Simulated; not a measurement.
# CHClN radical: geometry and frequencies at several levels, part 2 of 3

Wanted for CHClN radical: geometry and frequencies at several levels. Spin multiplicity 2.

Gaussian bases. The steps go on from the part before.

### 5 Relaxation, HF/6-31G*

File input.yaml:

```yaml
crystal:
  periodic: [false, false, false]
  atoms:
    - { symbol: C, position_ang: [0.48763743, -0.80598781, 1.8956224] }
    - { symbol: "N", position_ang: [-0.24226008, -0.45791196, 1.05559625] }
    - { symbol: Cl, position_ang: [-0.28780731, 0.51233807, -1.20407195] }
    - { symbol: H, position_ang: [1.16066997, -1.1331883, 2.68473329] }
magnetization:
  spin_polarized: true
  initial_magnetization: 1
basis:
  gaussian: { orbitals: "6-31G*" }
hamiltonian:
  xc: hf
relax:
  f_tol: 0.002
  max_steps: 150
```

Started as:

```
> dft run input.yaml --threads 2 --pin off --max-ram 5120MiB --backend cpu --events-out ev --progress --plain --runs-dir out
```

The program printed:

```text
Warning: RAYON_NUM_THREADS=2 ignored (pool sized by the plan → 2); use --threads N
The last accepted step is kept in <dir> (removed where the run ends without a failure and the disk answers)
Engine: dft, x86_64-unknown-linux-gnu
Functional definition: HF
  exchange = exact_x
  correlation = 0
540 factors; integrals over basis functions are off by at most 2.5e-4 eV
mean field evaluation 1: about -15026.3396 eV, gradient 1.8e1 eV
mean field evaluation 2: about -15026.3418 eV, gradient 1.8e1 eV
mean field evaluation 4: about -15028.9397 eV, gradient 3.9e0 eV
mean field evaluation 8: about -15029.1909 eV, gradient 8.8e-2 eV
mean field evaluation 16: about -15029.1922 eV, gradient 6.8e-6 eV
mean field evaluation 32: about -15029.1001 eV, gradient 8.0e-1 eV
mean field evaluation 64: about -15029.1288 eV, gradient 5.1e-1 eV
mean field evaluation 96: about -15028.5190 eV, gradient 4.9e-1 eV
mean field evaluation 128: about -15029.1922 eV, gradient 5.2e-4 eV
mean field -15029.19217799 eV, -552.3126253886 hartree, gradient 6.8e-6 eV, S^2 0.757745; 3 other end points of the search recorded, 0 dependent functions left out
the calculation of the forces begins
reference -15029.19217799 eV, -552.3126253886 hartree; 16, 15 occupied and 35, 36 virtual orbitals, 540 factors
relax step   1: F+E_penalty+E_count = -15029.19217799 eV  Δ(F+E_penalty+E_count) = +0.000e0 eV  max|allowed force component| = 4.274e0 eV/Å  Δτ_max = 0.0000 Å  (211 SCF iters, accepted)
these checks for a lower state are left out or cut short: starts, cluster_reference, orbital_swaps, neighbouring_geometries, increment
540 factors; integrals over basis functions are off by at most 2.2e-4 eV
mean field -15029.46837940 eV, -552.3227756033 hartree, gradient 5.6e-6 eV, S^2 0.755712; 0 other end points of the search recorded, 0 dependent functions left out
the calculation of the forces begins
reference -15029.46837940 eV, -552.3227756033 hartree; 16, 15 occupied and 35, 36 virtual orbitals, 540 factors
relax step   2: F+E_penalty+E_count = -15029.46837940 eV  Δ(F+E_penalty+E_count) = -2.762e-1 eV  max|allowed force component| = 1.059e0 eV/Å  Δτ_max = 0.1964 Å  (74 SCF iters, accepted)
these checks for a lower state are left out or cut short: starts, cluster_reference, orbital_swaps, neighbouring_geometries, increment
540 factors; integrals over basis functions are off by at most 2.2e-4 eV
mean field evaluation 160: about -15029.5061 eV, gradient 1.1e-5 eV
mean field -15029.50605683 eV, -552.3241602233 hartree, gradient 1.3e-5 eV, S^2 0.755446; 0 other end points of the search recorded, 0 dependent functions left out
the calculation of the forces begins
reference -15029.50605683 eV, -552.3241602233 hartree; 16, 15 occupied and 35, 36 virtual orbitals, 540 factors
relax step   3: F+E_penalty+E_count = -15029.50605683 eV  Δ(F+E_penalty+E_count) = -3.768e-2 eV  max|allowed force component| = 1.565e-1 eV/Å  Δτ_max = 0.1168 Å  (74 SCF iters, accepted)
these checks for a lower state are left out or cut short: starts, cluster_reference, orbital_swaps, neighbouring_geometries, increment
540 factors; integrals over basis functions are off by at most 2.2e-4 eV
mean field -15029.52348396 eV, -552.3248006585 hartree, gradient 4.4e-6 eV, S^2 0.755281; 0 other end points of the search recorded, 0 dependent functions left out
the calculation of the forces begins
reference -15029.52348396 eV, -552.3248006585 hartree; 16, 15 occupied and 35, 36 virtual orbitals, 540 factors
relax step   4: F+E_penalty+E_count = -15029.52348396 eV  Δ(F+E_penalty+E_count) = -1.743e-2 eV  max|allowed force component| = 1.930e-1 eV/Å  Δτ_max = 0.1335 Å  (80 SCF iters, accepted)
these checks for a lower state are left out or cut short: starts, cluster_reference, orbital_swaps, neighbouring_geometries, increment
540 factors; integrals over basis functions are off by at most 2.2e-4 eV
mean field evaluation 192: about -15029.5295 eV, gradient 1.3e-5 eV
mean field -15029.52953419 eV, -552.3250230003 hartree, gradient 5.0e-7 eV, S^2 0.755204; 0 other end points of the search recorded, 0 dependent functions left out
the calculation of the forces begins
reference -15029.52953419 eV, -552.3250230003 hartree; 16, 15 occupied and 35, 36 virtual orbitals, 540 factors
relax step   5: F+E_penalty+E_count = -15029.52953419 eV  Δ(F+E_penalty+E_count) = -6.050e-3 eV  max|allowed force component| = 1.235e-1 eV/Å  Δτ_max = 0.1077 Å  (84 SCF iters, accepted)
these checks for a lower state are left out or cut short: starts, cluster_reference, orbital_swaps, neighbouring_geometries, increment
540 factors; integrals over basis functions are off by at most 2.2e-4 eV
mean field -15029.49335052 eV, -552.3236932751 hartree, gradient 9.4e-6 eV, S^2 0.755223; 0 other end points of the search recorded, 0 dependent functions left out
the calculation of the forces begins
reference -15029.49335052 eV, -552.3236932751 hartree; 16, 15 occupied and 35, 36 virtual orbitals, 540 factors
relax step   6: F+E_penalty+E_count = -15029.49335052 eV  Δ(F+E_penalty+E_count) = +3.618e-2 eV  max|allowed force component| = 2.759e0 eV/Å  Δτ_max = 0.0936 Å  (52 SCF iters, rejected (line search))
these checks for a lower state are left out or cut short: starts, cluster_reference, orbital_swaps, neighbouring_geometries, increment
540 factors; integrals over basis functions are off by at most 2.3e-4 eV
mean field evaluation 224: about -15029.5308 eV, gradient 4.0e-7 eV
mean field -15029.53082092 eV, -552.3250702871 hartree, gradient 4.0e-7 eV, S^2 0.755213; 0 other end points of the search recorded, 0 dependent functions left out
the calculation of the forces begins
reference -15029.53082092 eV, -552.3250702871 hartree; 16, 15 occupied and 35, 36 virtual orbitals, 540 factors
relax step   7: F+E_penalty+E_count = -15029.53082092 eV  Δ(F+E_penalty+E_count) = -1.287e-3 eV  max|allowed force component| = 3.349e-2 eV/Å  Δτ_max = 0.0468 Å  (91 SCF iters, accepted)
these checks for a lower state are left out or cut short: starts, cluster_reference, orbital_swaps, neighbouring_geometries, increment
540 factors; integrals over basis functions are off by at most 2.4e-4 eV
mean field -15029.53188784 eV, -552.3251094956 hartree, gradient 6.5e-6 eV, S^2 0.755227; 0 other end points of the search recorded, 0 dependent functions left out
the calculation of the forces begins
reference -15029.53188784 eV, -552.3251094956 hartree; 16, 15 occupied and 35, 36 virtual orbitals, 540 factors
relax step   8: F+E_penalty+E_count = -15029.53188784 eV  Δ(F+E_penalty+E_count) = -1.067e-3 eV  max|allowed force component| = 4.249e-1 eV/Å  Δτ_max = 0.0981 Å  (61 SCF iters, accepted)
these checks for a lower state are left out or cut short: starts, cluster_reference, orbital_swaps, neighbouring_geometries, increment
540 factors; integrals over basis functions are off by at most 2.4e-4 eV
mean field -15029.53349599 eV, -552.3251685938 hartree, gradient 5.3e-6 eV, S^2 0.755209; 0 other end points of the search recorded, 0 dependent functions left out
the calculation of the forces begins
reference -15029.53349599 eV, -552.3251685938 hartree; 16, 15 occupied and 35, 36 virtual orbitals, 540 factors
relax step   9: F+E_penalty+E_count = -15029.53349599 eV  Δ(F+E_penalty+E_count) = -1.608e-3 eV  max|allowed force component| = 2.292e-1 eV/Å  Δτ_max = 0.0687 Å  (51 SCF iters, accepted)
these checks for a lower state are left out or cut short: starts, cluster_reference, orbital_swaps, neighbouring_geometries, increment
540 factors; integrals over basis functions are off by at most 2.4e-4 eV
mean field evaluation 256: about -15029.5345 eV, gradient 3.4e-5 eV
mean field -15029.53448349 eV, -552.3252048838 hartree, gradient 8.3e-6 eV, S^2 0.755231; 0 other end points of the search recorded, 0 dependent functions left out
the calculation of the forces begins
reference -15029.53448349 eV, -552.3252048838 hartree; 16, 15 occupied and 35, 36 virtual orbitals, 540 factors
relax step  10: F+E_penalty+E_count = -15029.53448349 eV  Δ(F+E_penalty+E_count) = -9.875e-4 eV  max|allowed force component| = 2.171e-2 eV/Å  Δτ_max = 0.0537 Å  (50 SCF iters, accepted)
these checks for a lower state are left out or cut short: starts, cluster_reference, orbital_swaps, neighbouring_geometries, increment
540 factors; integrals over basis functions are off by at most 2.4e-4 eV
mean field -15029.53474101 eV, -552.3252143475 hartree, gradient 5.9e-6 eV, S^2 0.755237; 0 other end points of the search recorded, 0 dependent functions left out
the calculation of the forces begins
reference -15029.53474101 eV, -552.3252143475 hartree; 16, 15 occupied and 35, 36 virtual orbitals, 540 factors
relax step  11: F+E_penalty+E_count = -15029.53474101 eV  Δ(F+E_penalty+E_count) = -2.575e-4 eV  max|allowed force component| = 1.219e-2 eV/Å  Δτ_max = 0.0343 Å  (51 SCF iters, accepted)
these checks for a lower state are left out or cut short: starts, cluster_reference, orbital_swaps, neighbouring_geometries, increment
540 factors; integrals over basis functions are off by at most 2.6e-4 eV
mean field -15029.51781377 eV, -552.3245922831 hartree, gradient 8.5e-6 eV, S^2 0.755302; 0 other end points of the search recorded, 0 dependent functions left out
the calculation of the forces begins
reference -15029.51781377 eV, -552.3245922831 hartree; 16, 15 occupied and 35, 36 virtual orbitals, 540 factors
relax step  12: F+E_penalty+E_count = -15029.51781377 eV  Δ(F+E_penalty+E_count) = +1.693e-2 eV  max|allowed force component| = 1.786e0 eV/Å  Δτ_max = 0.1960 Å  (58 SCF iters, rejected (line search))
these checks for a lower state are left out or cut short: starts, cluster_reference, orbital_swaps, neighbouring_geometries, increment
540 factors; integrals over basis functions are off by at most 2.4e-4 eV
mean field evaluation 288: about -15029.5330 eV, gradient 1.1e-2 eV
mean field -15029.53491939 eV, -552.3252209029 hartree, gradient 7.3e-6 eV, S^2 0.755241; 0 other end points of the search recorded, 0 dependent functions left out
the calculation of the forces begins
reference -15029.53491939 eV, -552.3252209029 hartree; 16, 15 occupied and 35, 36 virtual orbitals, 540 factors
relax step  13: F+E_penalty+E_count = -15029.53491939 eV  Δ(F+E_penalty+E_count) = -1.784e-4 eV  max|allowed force component| = 3.136e-3 eV/Å  Δτ_max = 0.0299 Å  (52 SCF iters, accepted)
these checks for a lower state are left out or cut short: starts, cluster_reference, orbital_swaps, neighbouring_geometries, increment
540 factors; integrals over basis functions are off by at most 2.5e-4 eV
mean field -15029.53386274 eV, -552.3251820719 hartree, gradient 7.2e-6 eV, S^2 0.755255; 0 other end points of the search recorded, 0 dependent functions left out
the calculation of the forces begins
reference -15029.53386274 eV, -552.3251820719 hartree; 16, 15 occupied and 35, 36 virtual orbitals, 540 factors
relax step  14: F+E_penalty+E_count = -15029.53386274 eV  Δ(F+E_penalty+E_count) = +1.057e-3 eV  max|allowed force component| = 4.965e-1 eV/Å  Δτ_max = 0.0980 Å  (55 SCF iters, rejected (line search))
these checks for a lower state are left out or cut short: starts, cluster_reference, orbital_swaps, neighbouring_geometries, increment
540 factors; integrals over basis functions are off by at most 2.4e-4 eV
mean field evaluation 320: about -15029.5350 eV, gradient 8.8e-6 eV
mean field -15029.53502576 eV, -552.3252248119 hartree, gradient 8.8e-6 eV, S^2 0.755240; 0 other end points of the search recorded, 0 dependent functions left out
the calculation of the forces begins
reference -15029.53502576 eV, -552.3252248119 hartree; 16, 15 occupied and 35, 36 virtual orbitals, 540 factors
relax step  15: F+E_penalty+E_count = -15029.53502576 eV  Δ(F+E_penalty+E_count) = -1.064e-4 eV  max|allowed force component| = 3.250e-3 eV/Å  Δτ_max = 0.0234 Å  (49 SCF iters, accepted)
these checks for a lower state are left out or cut short: starts, cluster_reference, orbital_swaps, neighbouring_geometries, increment
540 factors; integrals over basis functions are off by at most 2.5e-4 eV
mean field -15029.53506685 eV, -552.3252263221 hartree, gradient 6.6e-6 eV, S^2 0.755240; 0 other end points of the search recorded, 0 dependent functions left out
the calculation of the forces begins
reference -15029.53506685 eV, -552.3252263221 hartree; 16, 15 occupied and 35, 36 virtual orbitals, 540 factors
relax step  16: F+E_penalty+E_count = -15029.53506685 eV  Δ(F+E_penalty+E_count) = -4.110e-5 eV  max|allowed force component| = 1.198e-1 eV/Å  Δτ_max = 0.0488 Å  (48 SCF iters, accepted)
these checks for a lower state are left out or cut short: starts, cluster_reference, orbital_swaps, neighbouring_geometries, increment
540 factors; integrals over basis functions are off by at most 2.4e-4 eV
mean field -15029.53513044 eV, -552.3252286588 hartree, gradient 2.7e-6 eV, S^2 0.755240; 0 other end points of the search recorded, 0 dependent functions left out
the calculation of the forces begins
reference -15029.53513044 eV, -552.3252286588 hartree; 16, 15 occupied and 35, 36 virtual orbitals, 540 factors
relax step  17: F+E_penalty+E_count = -15029.53513044 eV  Δ(F+E_penalty+E_count) = -6.359e-5 eV  max|allowed force component| = 2.945e-2 eV/Å  Δτ_max = 0.0094 Å  (61 SCF iters, accepted)
these checks for a lower state are left out or cut short: starts, cluster_reference, orbital_swaps, neighbouring_geometries, increment
540 factors; integrals over basis functions are off by at most 2.4e-4 eV
mean field evaluation 352: about -15029.5352 eV, gradient 3.7e-5 eV
mean field -15029.53515000 eV, -552.3252293778 hartree, gradient 6.6e-6 eV, S^2 0.755247; 0 other end points of the search recorded, 0 dependent functions left out
the calculation of the forces begins
reference -15029.53515000 eV, -552.3252293778 hartree; 16, 15 occupied and 35, 36 virtual orbitals, 540 factors
relax step  18: F+E_penalty+E_count = -15029.53515000 eV  Δ(F+E_penalty+E_count) = -1.956e-5 eV  max|allowed force component| = 2.017e-2 eV/Å  Δτ_max = 0.0091 Å  (55 SCF iters, accepted)
these checks for a lower state are left out or cut short: starts, cluster_reference, orbital_swaps, neighbouring_geometries, increment
540 factors; integrals over basis functions are off by at most 2.5e-4 eV
mean field -15029.53516271 eV, -552.3252298449 hartree, gradient 3.1e-7 eV, S^2 0.755248; 0 other end points of the search recorded, 0 dependent functions left out
the calculation of the forces begins
reference -15029.53516271 eV, -552.3252298449 hartree; 16, 15 occupied and 35, 36 virtual orbitals, 540 factors
relax step  19: F+E_penalty+E_count = -15029.53516271 eV  Δ(F+E_penalty+E_count) = -1.271e-5 eV  max|allowed force component| = 2.746e-3 eV/Å  Δτ_max = 0.0101 Å  (81 SCF iters, accepted)
these checks for a lower state are left out or cut short: starts, cluster_reference, orbital_swaps, neighbouring_geometries, increment
540 factors; integrals over basis functions are off by at most 2.5e-4 eV
mean field evaluation 384: about -15029.5352 eV, gradient 1.3e-4 eV
mean field -15029.53516922 eV, -552.3252300840 hartree, gradient 5.0e-6 eV, S^2 0.755245; 0 other end points of the search recorded, 0 dependent functions left out
the calculation of the forces begins
reference -15029.53516922 eV, -552.3252300840 hartree; 16, 15 occupied and 35, 36 virtual orbitals, 540 factors
relax step  20: F+E_penalty+E_count = -15029.53516922 eV  Δ(F+E_penalty+E_count) = -6.504e-6 eV  max|allowed force component| = 1.345e-2 eV/Å  Δτ_max = 0.0153 Å  (48 SCF iters, accepted)
these checks for a lower state are left out or cut short: starts, cluster_reference, orbital_swaps, neighbouring_geometries, increment
540 factors; integrals over basis functions are off by at most 2.5e-4 eV
mean field -15029.53517025 eV, -552.3252301218 hartree, gradient 9.6e-8 eV, S^2 0.755245; 0 other end points of the search recorded, 0 dependent functions left out
the calculation of the forces begins
reference -15029.53517025 eV, -552.3252301218 hartree; 16, 15 occupied and 35, 36 virtual orbitals, 540 factors
relax step  21: F+E_penalty+E_count = -15029.53517025 eV  Δ(F+E_penalty+E_count) = -1.031e-6 eV  max|allowed force component| = 1.874e-3 eV/Å  Δτ_max = 0.0001 Å  (65 SCF iters, accepted)
540 factors; integrals over basis functions are off by at most 2.5e-4 eV
mean field evaluation 416: about -15029.5352 eV, gradient 1.1e-5 eV
mean field evaluation 448: about -15029.3895 eV, gradient 4.0e-1 eV
mean field evaluation 480: about -15029.4987 eV, gradient 4.8e-1 eV
mean field evaluation 512: about -15029.4983 eV, gradient 1.7e0 eV
mean field -15029.53517025 eV, -552.3252301218 hartree, gradient 9.6e-8 eV, S^2 0.755245; 5 other end points of the search recorded, 0 dependent functions left out
the calculation of the forces begins
reference -15029.53517025 eV, -552.3252301218 hartree; 16, 15 occupied and 35, 36 virtual orbitals, 540 factors
Total energy: -15029.53517025 eV, -552.3252301218 hartree
Atom 0 at     0.594743    -0.887644     2.090047 Å, force    -0.000214     0.000158    -0.000376 eV/Å
Atom 1 at     0.273478    -0.463857     1.090662 Å, force     0.000665    -0.000794     0.001874 eV/Å
Atom 2 at    -0.645301     0.750919    -1.773971 Å, force    -0.000032     0.000033    -0.000078 eV/Å
Atom 3 at     0.895320    -1.284168     3.025142 Å, force    -0.000419     0.000603    -0.001421 eV/Å
Dipole moment:     0.206276    -0.272153     0.641798 e Å
```

Run time: 40 s. Hardware: 2 threads of Intel Xeon at 2.50GHz (Skylake/Cascade Lake), shared host; peak memory 0.12 GiB.

Step by step:

| step | E - E(step 1) (eV) | largest force component (eV/Å) |
| --- | --- | --- |
| 1 | 0.0000 | 4.2741 |
| 2 | -0.2762 | 1.0589 |
| 3 | -0.3139 | 0.1565 |
| 4 | -0.3313 | 0.1930 |
| 5 | -0.3374 | 0.1235 |
| 6 | -0.3012 | 2.7585 |
| 7 | -0.3386 | 0.0335 |
| 8 | -0.3397 | 0.4249 |
| 9 | -0.3413 | 0.2292 |
| 10 | -0.3423 | 0.0217 |
| 11 | -0.3426 | 0.0122 |
| 12 | -0.3256 | 1.7857 |
| 13 | -0.3427 | 0.0031 |
| 14 | -0.3417 | 0.4965 |
| 15 | -0.3428 | 0.0032 |
| 16 | -0.3429 | 0.1198 |
| 17 | -0.3430 | 0.0295 |
| 18 | -0.3430 | 0.0202 |
| 19 | -0.3430 | 0.0027 |
| 20 | -0.3430 | 0.0134 |
| 21 | -0.3430 | 0.0019 |

Step 1 is the start. Steps 6, 12, 14 were tried and not accepted.

Before: Bond lengths: C1–N2 1.166 Å, C1–H4 1.088 Å. Angles: N2–C1–H4 179.5°.

After: Bond lengths: C1–N2 1.132 Å, C1–H4 1.059 Å. Angles: N2–C1–H4 180.0°.

### 6 Frequencies, HF/6-31G*

File input.yaml:

```yaml
crystal:
  periodic: [false, false, false]
  atoms:
    - { symbol: C, position_ang: [0.59474278, -0.88764396, 2.0900472] }
    - { symbol: "N", position_ang: [0.27347811, -0.46385712, 1.09066215] }
    - { symbol: Cl, position_ang: [-0.64530105, 0.75091861, -1.77397091] }
    - { symbol: H, position_ang: [0.89532017, -1.28416753, 3.02514155] }
magnetization:
  spin_polarized: true
  initial_magnetization: 1
basis:
  gaussian: { orbitals: "6-31G*" }
hamiltonian:
  xc: hf
phonons: {}
```

Started as:

```
> dft run input.yaml --threads 2 --pin off --max-ram 5120MiB --backend cpu --events-out ev --progress --plain --runs-dir out
```

The program printed, shortened:

```text
Warning: RAYON_NUM_THREADS=2 ignored (pool sized by the plan → 2); use --threads N
[...]
[... 1 set-up line as earlier in the session ...]
[...]
539 factors; integrals over basis functions are off by at most 2.5e-4 eV
[...]
mean field -15029.53517363 eV, -552.3252302460 hartree, gradient 5.9e-6 eV, S^2 0.755245; 4 other end points of the search recorded, 0 dependent functions left out
[...]
reference -15029.53517363 eV, -552.3252302460 hartree; 16, 15 occupied and 35, 36 virtual orbitals, 539 factors
[...]
Atom 0 at     0.594743    -0.887644     2.090047 Å, force    -0.000214     0.000157    -0.000374 eV/Å
Atom 1 at     0.273478    -0.463857     1.090662 Å, force     0.000667    -0.000796     0.001881 eV/Å
Atom 2 at    -0.645301     0.750919    -1.773971 Å, force    -0.000034     0.000036    -0.000086 eV/Å
Atom 3 at     0.895320    -1.284168     3.025142 Å, force    -0.000419     0.000603    -0.001421 eV/Å
Dipole moment:     0.206276    -0.272153     0.641798 e Å
Vibrations: 37.14 37.24 60.95 892.77 892.78 2440.90 3677.93 cm⁻¹, zero-point energy 0.498399 eV
```

Run time: 15 s. Hardware: 2 threads of Intel Xeon at 2.50GHz (Skylake/Cascade Lake), shared host; peak memory 0.11 GiB.

Harmonic frequencies (cm⁻¹; negative: imaginary): 37, 37, 61, 893, 893, 2441, 3678.

(Part 2 of 3 ends here.)
